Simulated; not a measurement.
Nudged elastic band run: CH$_{5}$N$_{2}$, charge -1

Input file:

```yaml
crystal:
  periodic: [false, false, false]
  atoms:
    - { symbol: "N", position_ang: [-0.395087, 0.816968, -0.866175] }
    - { symbol: C, position_ang: [-0.354904, 0.107007, 0.546108] }
    - { symbol: "N", position_ang: [0.45159, -1.129505, 0.226929] }
    - { symbol: H, position_ang: [-1.101737, 0.261083, -1.388774] }
    - { symbol: H, position_ang: [-0.927037, 1.689177, -0.670551] }
    - { symbol: H, position_ang: [0.336388, 0.849037, 1.081024] }
    - { symbol: H, position_ang: [1.470937, -0.943124, -0.044287] }
    - { symbol: H, position_ang: [0.519851, -1.650643, 1.115745] }
total_charge: -1
basis:
  gaussian: { orbitals: "6-31G*" }
hamiltonian:
  xc: blyp
  dispersion: d4
neb:
  order_check: false
  images: 5
  f_tol: 0.03
  max_iterations: 60
  final_atoms:
    - { symbol: "N", position_ang: [-0.7844717, 1.00377123, -0.50274056] }
    - { symbol: C, position_ang: [0.0849973, 0.49122579, 0.60380936] }
    - { symbol: "N", position_ang: [0.5860199, -0.95445509, 0.10646643] }
    - { symbol: H, position_ang: [-0.45388786, 0.65922171, -1.45659086] }
    - { symbol: H, position_ang: [-1.69457823, 0.51924729, -0.41252599] }
    - { symbol: H, position_ang: [1.04906008, 1.06311659, 0.43157363] }
    - { symbol: H, position_ang: [1.36185726, -1.18197632, 0.76630452] }
    - { symbol: H, position_ang: [-0.14899576, -1.60015121, 0.46372248] }
  initial_path:
    images:
      - { positions_ang: [[-0.395087, 0.816968, -0.866175], [-0.354904, 0.107007, 0.546108], [0.45159, -1.129505, 0.226929], [-1.101737, 0.261083, -1.388774], [-0.927037, 1.689177, -0.670551], [0.336388, 0.849037, 1.081024], [1.470937, -0.943124, -0.044287], [0.519851, -1.650643, 1.115745]] }
      - { positions_ang: [[-0.53203495, 0.69007481, -0.87076506], [-0.33891356, 0.08679905, 0.54575457], [0.61529707, -1.03078041, 0.22980857], [-1.31554627, 0.45055902, -1.17227967], [-0.69113854, 1.53730334, -0.82709475], [0.28939151, 0.90800383, 1.01147028], [1.43718619, -0.95938731, 0.35439927], [0.53575954, -1.68257233, 0.72872578]] }
      - { positions_ang: [[-0.6689829, 0.56318162, -0.87535512], [-0.32292312, 0.0665911, 0.54540114], [0.77900415, -0.93205582, 0.23268815], [-1.52935554, 0.64003505, -0.95578534], [-0.45524007, 1.38542969, -0.9836385], [0.24239503, 0.96697065, 0.94191655], [1.40343538, -0.97565062, 0.75308555], [0.55166808, -1.71450167, 0.34170657]] }
      - { positions_ang: [[-0.80593085, 0.43628843, -0.87994518], [-0.30693268, 0.04638315, 0.54504771], [0.94271122, -0.83333123, 0.23556772], [-1.74316481, 0.82951107, -0.739291], [-0.21934161, 1.23355603, -1.14018224], [0.19539854, 1.02593748, 0.87236283], [1.36968457, -0.99191393, 1.15177182], [0.56757662, -1.746431, -0.04531265]] }
      - { positions_ang: [[-0.7987778, 0.62544937, -0.75421031], [-0.17628935, 0.19466403, 0.56463493], [0.82381411, -0.87370585, 0.19253396], [-1.31340583, 0.77274795, -0.97839096], [-0.71108715, 0.99545312, -0.89763016], [0.47995238, 1.03833052, 0.72543309], [1.36707547, -1.05526806, 1.02328272], [0.32871916, -1.69767107, 0.12436573]] }
      - { positions_ang: [[-0.79162475, 0.8146103, -0.62847544], [-0.04564603, 0.34294491, 0.58422214], [0.70491701, -0.91408047, 0.1495002], [-0.88364684, 0.71598483, -1.21749091], [-1.20283269, 0.75735021, -0.65507808], [0.76450623, 1.05072355, 0.57850336], [1.36446637, -1.11862219, 0.89479362], [0.0898617, -1.64891114, 0.2940441]] }
      - { positions_ang: [[-0.7844717, 1.00377123, -0.50274056], [0.0849973, 0.49122579, 0.60380936], [0.5860199, -0.95445509, 0.10646643], [-0.45388786, 0.65922171, -1.45659086], [-1.69457823, 0.51924729, -0.41252599], [1.04906008, 1.06311659, 0.43157363], [1.36185726, -1.18197632, 0.76630452], [-0.14899576, -1.60015121, 0.46372248]] }
```

Command:

```bash
$ dft run input.yaml --threads 1 --pin off --max-ram 2048MiB --backend cpu --events-out ev --progress --plain --runs-dir out
```

Output, in part (warnings, iteration lines, the closing report on the highest movable image, with atoms numbered from 0):

```
NEB end point (image 0): max|allowed force component| = 1.380e-2 eV/Å (the criterion of neb.relax_end_points is 1.000e-2)
NEB end point (image 6): max|allowed force component| = 4.998e-3 eV/Å (the criterion of neb.relax_end_points is 1.000e-2)
NEB iter   1: max|band force component| = 3.010e2 eV/Å  barrier→ = 61.6238 eV  barrier← = 61.7790 eV  Δτ_max = 0.1991 Å  (182 SCF iters)
NEB iter   2: max|band force component| = 1.513e2 eV/Å  barrier→ = 39.2850 eV  barrier← = 39.4403 eV  Δτ_max = 0.1515 Å  (152 SCF iters)
NEB iter   3: max|band force component| = 7.445e1 eV/Å  barrier→ = 19.5493 eV  barrier← = 19.7046 eV  Δτ_max = 0.1216 Å  (150 SCF iters)
NEB iter   4: max|band force component| = 3.806e1 eV/Å  barrier→ = 10.4884 eV  barrier← = 10.6436 eV  Δτ_max = 0.1930 Å  (146 SCF iters)
NEB iter   5: max|band force component| = 2.211e1 eV/Å  barrier→ = 4.9940 eV  barrier← = 5.1492 eV  Δτ_max = 0.1953 Å  (144 SCF iters)
NEB iter   6: max|band force component| = 1.178e1 eV/Å  barrier→ = 1.9926 eV  barrier← = 2.1479 eV  Δτ_max = 0.1879 Å  (151 SCF iters)
NEB iter   7: max|band force component| = 6.193e0 eV/Å  barrier→ = 0.9118 eV  barrier← = 1.0671 eV  Δτ_max = 0.2000 Å  (153 SCF iters)
NEB iter   8: max|band force component| = 4.375e0 eV/Å  barrier→ = 0.5128 eV  barrier← = 0.6681 eV  Δτ_max = 0.1607 Å  (138 SCF iters)
NEB iter   9: max|band force component| = 2.267e0 eV/Å  barrier→ = 0.8602 eV  barrier← = 1.0154 eV  Δτ_max = 0.1376 Å  (142 SCF iters)
NEB iter  10: max|band force component| = 2.764e0 eV/Å  barrier→ = 0.3707 eV  barrier← = 0.5259 eV  Δτ_max = 0.0675 Å  (143 SCF iters)
NEB iter  11: max|band force component| = 1.262e0 eV/Å  barrier→ = 0.2625 eV  barrier← = 0.4177 eV  Δτ_max = 0.0931 Å  (142 SCF iters)
NEB iter  12: max|band force component| = 3.511e-1 eV/Å  barrier→ = 0.2411 eV  barrier← = 0.3964 eV  CI = image 4  Δτ_max = 0.0600 Å  (139 SCF iters)
NEB iter  13: max|band force component| = 7.483e-2 eV/Å  barrier→ = 0.2326 eV  barrier← = 0.3878 eV  CI = image 4  Δτ_max = 0.0628 Å  (143 SCF iters)
NEB iter  14: max|band force component| = 8.119e-2 eV/Å  barrier→ = 0.2332 eV  barrier← = 0.3885 eV  CI = image 4  Δτ_max = 0.0315 Å  (143 SCF iters)
NEB iter  15: max|band force component| = 4.397e-2 eV/Å  barrier→ = 0.2335 eV  barrier← = 0.3888 eV  CI = image 4  Δτ_max = 0.0314 Å  (146 SCF iters)
NEB iter  16: max|band force component| = 2.575e-2 eV/Å  barrier→ = 0.2339 eV  barrier← = 0.3891 eV  CI = image 4  Δτ_max = 0.0000 Å  (381 SCF iters)
Total energy: -4092.99062781 eV, -150.4146312434 hartree
Atom 0 at    -0.549770     0.735856    -0.924137 Å, force     0.013133    -0.012404     0.014258 eV/Å
Atom 1 at    -0.159736     0.209736     0.539634 Å, force    -0.010455    -0.002731    -0.010974 eV/Å
Atom 2 at     0.899792    -0.944562     0.178776 Å, force    -0.001431     0.006886     0.004725 eV/Å
Atom 3 at    -1.427212     0.212951    -1.123433 Å, force    -0.006630     0.004237     0.001058 eV/Å
Atom 4 at    -0.958546     1.668822    -0.704902 Å, force     0.000737    -0.000997    -0.004853 eV/Å
Atom 5 at     0.588911     1.027251     0.806398 Å, force     0.003240    -0.003264     0.003094 eV/Å
Atom 6 at     1.315026    -1.122933     1.118589 Å, force     0.002973     0.002521    -0.006193 eV/Å
Atom 7 at     0.291536    -1.787122     0.109094 Å, force    -0.001567     0.005753    -0.001115 eV/Å
Dipole moment:    -0.136591    -0.131752    -0.071616 e Å
```

The forces met the threshold. The profile has 2 maxima (images 1, 4) with wells between them (image 3): this band takes more than one step, which may be the mechanism or a detour left from its start path. A vibrational analysis at the climbing image gives one clearly imaginary mode, 95i cm⁻¹: a first-order saddle point. Limits of this set-up: an anion without diffuse functions, the dipole of an ion depends on the origin.

Final band (atoms are numbered from 1 in the order of the input):

| image | path coordinate (Å) | energy (kJ/mol) | dihedral H4–N1–C2–H6 (°) |
| --- | --- | --- | --- |
| 0 | 0.00 | 0.0 | -173 |
| 1 | 1.37 | 7.7 | -108 |
| 2 | 2.74 | 6.8 | -66 |
| 3 | 4.11 | 3.6 | -97 |
| 4 | 5.48 | 22.6 | -164 |
| 5 | 6.79 | 15.2 | 137 |
| 6 | 8.09 | -15.0 | 70 |

Time of the run: 98 s on 1 thread of Arm Neoverse V2 (shared host), peak memory 0.21 GiB.
